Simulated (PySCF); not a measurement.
## TDDFT excited states: C4H11P

Compound: C4H11P.
InChI=1S/C4H11P/c1-3-5-4-2/h5H,3-4H2,1-2H3

Theory: TDDFT CAM-B3LYP/def2-SVPD, vertical, gas phase, core orbitals frozen in the response (PySCF 2.14.0, density-fitted response routines). One conformer (not necessarily the lowest) at the GFN2-xTB geometry, without solvent, vibrations or thermal averaging. Torsions of this conformer, `[CH3:1][CH2:2][PH:3][CH2:4][CH3:5]`: C1–C2–P3–C4 169°, C2–P3–C4–C5 -168°.

What does the calculation give for the low-lying excited states?

```json
{"state": "S1", "E (eV)": "6.31", "E (hartree)": "0.2318", "f": "0.039", "symmetry": "A′", "main configurations (H = HOMO, L = LUMO)": "H→L (85%), H→L+3 (11%)"}
{"state": "S2", "E (eV)": "6.43", "E (hartree)": "0.2363", "f": "0.103", "symmetry": "A″", "main configurations (H = HOMO, L = LUMO)": "H→L+1 (85%), H→L+4 (9%)"}
{"state": "S3", "E (eV)": "7.42", "E (hartree)": "0.2728", "f": "0.113", "symmetry": "A′", "main configurations (H = HOMO, L = LUMO)": "H→L+2 (65%), H→L+3 (24%), H→L+7 (8%)"}
{"state": "S4", "E (eV)": "7.53", "E (hartree)": "0.2768", "f": "0.011", "symmetry": "A′", "main configurations (H = HOMO, L = LUMO)": "H→L+3 (56%), H→L+2 (14%), H→L (12%)"}
{"state": "S5", "E (eV)": "7.98", "E (hartree)": "0.2931", "f": "0.0001", "symmetry": "–", "main configurations (H = HOMO, L = LUMO)": "H-1→L (77%)"}
{"state": "S6", "E (eV)": "8.01", "E (hartree)": "0.2942", "f": "0.118", "symmetry": "A′", "main configurations (H = HOMO, L = LUMO)": "H→L+5 (94%)"}
{"state": "S7", "E (eV)": "8.26", "E (hartree)": "0.3035", "f": "0.010", "symmetry": "A″", "main configurations (H = HOMO, L = LUMO)": "H→L+4 (53%), H-1→L (11%), H→L+1 (11%)"}
{"state": "S8", "E (eV)": "8.31", "E (hartree)": "0.3053", "f": "0.0016", "symmetry": "–", "main configurations (H = HOMO, L = LUMO)": "H-1→L+1 (50%), H→L+7 (29%), H→L+2 (10%)"}
```

Triplets (Tamm–Dancoff): T1 5.35 eV, H→L (57%), H→L+3 (24%); T2 5.38 eV, H→L+1 (64%), H→L+4 (22%), H→L+6 (8%); T3 7.02 eV, H→L+7 (33%), H→L+2 (31%), H→L (25%).

The lowest singlet lies at 6.31 eV (197 nm, vacuum ultraviolet) and is of moderate strength; its leading configuration is HOMO→LUMO (85%). The strongest level in the table is S6 at 8.01 eV (155 nm, f = 0.118). Löwdin shares by element: HOMO phosphorus 62%, carbon 22% or more, hydrogen 7% or more; LUMO carbon 24% or more, phosphorus 16%, hydrogen 9% or more (atoms not listed hold the other 50%). The oscillator strengths of these states sum to 0.395; summed over the whole spectrum of an exact calculation they would give the number of electrons, 50 (Thomas–Reiche–Kuhn). Orbital energies (eV): HOMO-3 -11.16, HOMO-2 -10.60, HOMO-1 -9.90, HOMO -8.06, LUMO 1.29, LUMO+1 1.38, LUMO+2 2.06. The listed states span 2.00 eV, and the widest gap between neighbours is 0.99 eV (S2 to S3). No computed singlet lies in the visible range (380 to 750 nm); the lowest, at 197 nm, stands 3.05 eV above its violet end (3.26 eV). Symmetry labels in Cs follow from the direction of the transition dipole and are given only for states with f of 0.002 or more. Singlets were solved by full linear response, triplets in the Tamm–Dancoff approximation.

Hardware: one thread, x86-64 server (shared host). Cost: 30 s wall.
